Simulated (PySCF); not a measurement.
Species: C4H4F2.
Numbering: `[CH:1]#[C:2][C:3]([CH3:4])([F:5])[F:6]` (hydrogens: H7 on C1; H8, H9, H10 on C4)

The closed-shell ground state was solved at several levels (PySCF, density fitting, gas phase, non-relativistic). Isolated species at its GFN2-xTB geometry, gas phase.

```json
{"level": "B3LYP/pcJ-1", "basis functions": "202", "HOMO (eV)": "-8.53", "LUMO (eV)": "-0.13", "gap (eV)": "8.40", "dipole (D)": "2.47"}
{"level": "PBE0/pcSseg-1", "basis functions": "122", "HOMO (eV)": "-8.79", "LUMO (eV)": "0.11", "gap (eV)": "8.90", "dipole (D)": "2.49"}
```

(1) What might PBE0/def2-SVPD (158 basis functions) give for the same quantities?

(2) Over all these levels, which gives the widest orbital gap and which the narrowest?

(3) How far do the dipole and the HOMO energy spread over the levels?

## Answers

(1) HOMO -8.82 eV, LUMO -0.06 eV, gap 8.76 eV, dipole 2.51 D.

(2) PBE0/pcSseg-1 (global hybrid, 25 % exact exchange) has the widest, 8.90 eV, and B3LYP/pcJ-1 (global hybrid, 20 % exact exchange) the narrowest, 8.40 eV. Functional and basis both differ between the two, so the spread mixes both effects.

(3) The dipole runs from 2.47 to 2.51 D (mean 2.49 D) and the HOMO from -8.82 to -8.53 eV.

Wall time of the runs with 10 atoms in the input: PBE0/pcSseg-1 NMR shielding, 43 s; TDDFT PBE0/def2-SVPD, 54 s; B3LYP/pcJ-1 indirect spin-spin coupling, 60 s. They ran on one thread of Intel Xeon at 2.5 GHz. The times give a sense of scale, and aren't a controlled comparison. The hosts were shared with other jobs.
